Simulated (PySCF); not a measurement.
Simulated C 1s region for `CCCCN`, binding energy against the vacuum level.

Every computed line was given a Gaussian of 0.4 eV full width at half maximum and an area set by the number of equivalent atoms; the highest printed point is 100. Computed, not measured: delta-SCF UKS SCAN, pcX-2 on the ionised atom, pcseg-1 elsewhere, spin-free X2C (PySCF).

binding energy (eV), intensity and a bar:
```
    289.7          0 
    289.8          1 
    289.9          3 #
    290.0         11 ###
    290.1         28 ########
    290.2         53 ################
    290.3         82 #########################
    290.4        100 ##############################
    290.5         96 #############################
    290.6         70 #####################
    290.7         39 ############
    290.8         18 ######
    290.9         15 #####
    291.0         25 #######
    291.1         36 ###########
    291.2         39 ############
    291.3         29 #########
    291.4         16 #####
    291.5          6 ##
    291.6          2 
    291.7          0
```

Problem. How many maxima does the curve show, and how many computed lines lie under it?

Solution. The curve has 2 maxima (at 290.4 and 291.2 eV). Under it lie 4 lines from 4 inequivalent carbon sites. At this width some lines have no maximum of their own.

Problem. Decompose the envelope and assign each component. Numbering: `[CH3:1][CH2:2][CH2:3][CH2:4][NH2:5]`.

Solution. 
```json
{"position (eV)": "290.28", "relative area": "1", "line": "C 1s", "atoms": "C3", "environment": "chain CH2 carbon"}
{"position (eV)": "290.49", "relative area": "1", "line": "C 1s", "atoms": "C2", "environment": "chain CH2 carbon"}
{"position (eV)": "290.49", "relative area": "1", "line": "C 1s", "atoms": "C1", "environment": "methyl carbon"}
{"position (eV)": "291.17", "relative area": "1", "line": "C 1s", "atoms": "C4", "environment": "sp3 carbon bound to nitrogen"}
```

Lowest listed C 1s: C3, bonded to 2 C and 2 H. Highest, 0.89 eV above it: C4, bonded to N, C and 2 H. Summing the Pauling electronegativity differences to the bonded atoms, each weighted by its formal bond order, gives -0.70 for the lowest site and -0.21 for the highest; no listed site has a larger sum than the highest. The smallest sum, -1.05, belongs to C1, 0.21 eV above the lowest. The values 290.49 and 290.49 eV lie too close for their order to be trusted.

Shake-up satellites, vibrational structure and lifetime widths aren't simulated. Geometry: GFN2-xTB, one conformer, isolated molecule.

Shape of the structure used: `[CH3:1][CH2:2][CH2:3][CH2:4][NH2:5]`: C1–C2–C3–C4 177°, C2–C3–C4–N5 66°, H–N5–C4–C3 -63°, H–N5–C4–C3 56°.

The PySCF run behind this (16 atoms in its input) took 45 s (wall time) on one thread (processor not recorded).
